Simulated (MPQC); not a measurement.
# P2H2 (SMILES [H]/P=P/[H]) at 6 levels

We compute a comparison of 6 runs (HF/STO-3G, HF/def2-SVP, SVWN5/6-31G, B3LYP/6-31G*, PBE0/def2-SVP, BLYP/6-311+G**) of P2H2. 

The results are computed with MPQC 2.3.1.

**1. Starting point**

P2H2 has 4 atoms, charge 0, and is taken as a singlet. SMILES: `[H]/P=P/[H]`. The coordinates come from a GFN2-xTB relaxation.

Bond lengths: P1–P2 2.016 Å, P1–H3 1.403 Å, P2–H4 1.403 Å. Angles: P1–P2–H4 94.8°, P2–P1–H3 94.8°.

**2. Energy and forces at HF/STO-3G (run 1)**

job.in

```
% H2P2
molecule<Molecule>: (
    symmetry = c1
    unit = angstrom
    { atoms geometry } = {
        P  [ -0.024370 -1.003630 0.088350 ]
        P  [ 0.024420 1.003540 -0.088260 ]
        H  [ 1.037260 -1.067570 1.003320 ]
        H  [ -1.037310 1.067660 -1.003410 ]
    }
)
basis<GaussianBasisSet>: (
    name = "STO-3G"
    molecule = $:molecule
    basisdir = "."
    puream = yes
)
mpqc: (
    checkpoint = no
    savestate = no
    restart = no
    do_energy = yes
    do_gradient = yes
    optimize = no
    mole<CLHF>: (
        molecule = $:molecule
        basis = $:basis
        total_charge = 0
        memory = 1000000000
        print_evals = yes
        print_npa = yes
        maxiter = 120
        value_accuracy = 1e-08
        guess_wavefunction<CLHF>: (
            molecule = $:molecule
            total_charge = 0
            memory = 1000000000
            value_accuracy = 1e-3
            basis<GaussianBasisSet>: (
                name = "MINI (Huzinaga)"
                molecule = $:molecule
            )
        )
    )
)
```

The basis set STO-3G is read from a file made from the Basis Set Exchange's data (not shown).

On the command line:

```
$ mpqc job.in > job.out
```

What it wrote:

```text
MPQC: Massively Parallel Quantum Chemistry
[...]
      CLSCF::init: total charge = 0
[...]
      nbasis = 20
[...]
      iter     1 energy = -678.8132806838 delta = 5.34822e-01
[...]
  LUMO is    17   A =   0.183020
  total scf energy = -674.9202359825
[...]
Value of the MolecularEnergy: -674.9202359825
  Gradient of the MolecularEnergy:
      1   -0.0093727129
      2   -0.0399170082
      3   -0.0036720704
      4    0.0094594321
      5    0.0399003609
      6    0.0037531613
      7    0.0071275089
      8    0.0007993571
      9    0.0060069195
     10   -0.0072142280
     11   -0.0007827098
     12   -0.0060880105
[...]
      symmetry = c1
[...]
```

Run time: 0.18 s. Hardware: 1 thread of Arm Neoverse V2, shared host.

**3. Energy and gradient at HF/def2-SVP (run 2)**

mol.in

```
% H2P2
molecule<Molecule>: (
   symmetry = c1
   unit = angstrom
   { atoms geometry } = {
      P  [ -0.024370    -1.003630     0.088350 ]
      P  [ 0.024420     1.003540    -0.088260 ]
      H  [ 1.037260    -1.067570     1.003320 ]
      H  [ -1.037310     1.067660    -1.003410 ]
   }
)
basis<GaussianBasisSet>: (
   name = "def2-SVP"
   molecule = $:molecule
   basisdir = "."
   puream = yes
)
mpqc: (
   checkpoint = no
   savestate = no
   restart = no
   do_energy = yes
   do_gradient = yes
   optimize = no
   mole<CLHF>: (
      molecule = $:molecule
      basis = $:basis
      total_charge = 0
      memory = 1000000000
      print_evals = yes
      print_npa = yes
      maxiter = 120
      value_accuracy = 1e-08
      guess_wavefunction<CLHF>: (
         molecule = $:molecule
         total_charge = 0
         memory = 1000000000
         value_accuracy = 1e-3
         basis<GaussianBasisSet>: (
            name = "MINI (Huzinaga)"
            molecule = $:molecule
         )
      )
   )
)
```

The basis set def2-SVP is read from a file made from the Basis Set Exchange's data (not shown).

On the command line:

```
$ mpqc -o mol.out mol.in
```

What it wrote:

```text
MPQC: Massively Parallel Quantum Chemistry
[...]
      CLSCF::init: total charge = 0
[...]
      nbasis = 20
[...]
      iter     1 energy = -678.8132806838 delta = 5.34822e-01
[...]
  LUMO is    17   A =   0.018079
  total scf energy = -682.3937546541
[...]
Value of the MolecularEnergy: -682.3937546541
  Gradient of the MolecularEnergy:
      1    0.0022378073
      2   -0.0091841272
      3    0.0029149655
      4   -0.0021681460
      5    0.0091740106
      6   -0.0028506256
      7   -0.0044590581
      8    0.0022113654
      9   -0.0040563809
     10    0.0043893969
     11   -0.0022012488
     12    0.0039920410
[...]
      symmetry = c1
[...]
```

Run time: 1.1 s. Hardware: 1 thread of Arm Neoverse V2, shared host.

Runs 3 to 5 aren't shown in full; the table further down has their settings and results.

**4. Energy and forces at BLYP/6-311+G(d,p) (run 6)**

mol.in

```
% H2P2
molecule<Molecule>: (
    symmetry = c1
    unit = angstrom
    { atoms geometry } = {
        P  [ -0.024370    -1.003630     0.088350 ]
        P  [ 0.024420     1.003540    -0.088260 ]
        H  [ 1.037260    -1.067570     1.003320 ]
        H  [ -1.037310     1.067660    -1.003410 ]
    }
)
basis<GaussianBasisSet>: (
    name = "6-311+G**"
    molecule = $:molecule
    basisdir = "."
    puream = yes
)
mpqc: (
    checkpoint = no
    savestate = no
    restart = no
    do_energy = yes
    do_gradient = yes
    optimize = no
    mole<CLKS>: (
        molecule = $:molecule
        basis = $:basis
        total_charge = 0
        memory = 1000000000
        print_evals = yes
        print_npa = yes
        maxiter = 120
        value_accuracy = 1e-08
        functional<StdDenFunctional>: ( name = "BLYP" )
        integrator<RadialAngularIntegrator>: ( grid = xfine )
        guess_wavefunction<CLHF>: (
            molecule = $:molecule
            total_charge = 0
            memory = 1000000000
            value_accuracy = 1e-3
            basis<GaussianBasisSet>: (
                name = "STO-3G"
                molecule = $:molecule
            )
        )
    )
)
```

The basis set 6-311+G** is read from a file made from the Basis Set Exchange's data (not shown).

On the command line:

```
$ mpqc mol.in > mol.out
```

What it wrote:

```text
MPQC: Massively Parallel Quantum Chemistry
[...]
      CLSCF::init: total charge = 0
[...]
      nbasis = 20
[...]
      iter     1 energy = -674.5029997092 delta = 5.50225e-01
[...]
  Integrated electron density error = 0.000182071150
  iter     1 energy = -682.9641388761 delta = 1.05737e-01
  Integrated electron density error = -0.000004747768
  iter     2 energy = -683.8540511562 delta = 3.94399e-02
[...]
  Integrated electron density error = -0.000000012419
  iter    13 energy = -683.8943922338 delta = 7.92234e-08
  Integrated electron density error = -0.000000012419
  iter    14 energy = -683.8943922338 delta = 2.83360e-08
  Integrated electron density error = -0.000000012419
  iter    15 energy = -683.8943922338 delta = 1.05394e-08
[...]
  LUMO is    17   A =  -0.132094
  total scf energy = -683.8943922338
[...]
  Integrated electron density error = -0.000000002381
  Total Gradient:
[...]
Value of the MolecularEnergy: -683.8943922338
  Gradient of the MolecularEnergy:
      1    0.0123632703
      2    0.0218568738
      3    0.0081980801
      4   -0.0122995119
      5   -0.0218638129
      6   -0.0081402907
      7   -0.0112766725
      8    0.0001606402
      9   -0.0096640554
     10    0.0112129141
     11   -0.0001537010
     12    0.0096062661
[...]
        symmetry = c1
[...]
```

Wall time 29 s (1 thread of Arm Neoverse V2, shared host); peak memory 0.53 GiB.

**5. Overview of the runs**

```csv
run,level,integration grid,starting guess,energy (Eh),HOMO energy (eV),LUMO energy (eV),HOMO–LUMO gap (eV),wall time
1,HF/STO-3G,–,MINI (Huzinaga),-674.920236,-5.86,4.98,10.84,0.18 s
2,HF/def2-SVP,–,MINI (Huzinaga),-682.393755,-9.68,0.49,10.17,1.1 s
3,SVWN5/6-31G,xfine,MINI (Huzinaga),-681.240819,-6.19,-3.91,2.28,3.9 s
4,B3LYP/6-31G* (spherical functions),xfine,STO-3G,-683.872236,-7.15,-3.01,4.14,7.5 s
5,PBE0/def2-SVP,xfine,STO-2G,-683.401859,-7.36,-2.81,4.55,10 s
6,BLYP/6-311+G**,xfine,STO-3G,-683.894392,-6.22,-3.59,2.63,29 s
```

**6. Summary of results**

| quantity | value |
| --- | --- |
| run 6: total energy | -683.89439 Eh |
| run 6: HOMO energy | -6.22 eV |
| run 6: LUMO energy | -3.59 eV |
| run 6: HOMO–LUMO gap | 2.63 eV |
| run 6: largest force on an atom | 1.358 eV/Å |

**Reading.** The HOMO–LUMO gap runs from 2.28 eV (SVWN5/6-31G) to 10.84 eV (HF/STO-3G). The two ends differ in method and basis. Totals of different functionals can't be ranked against each other. In run 1 the basis is minimal, so the values are rough. All runs together took 52 s, the longest 29 s.
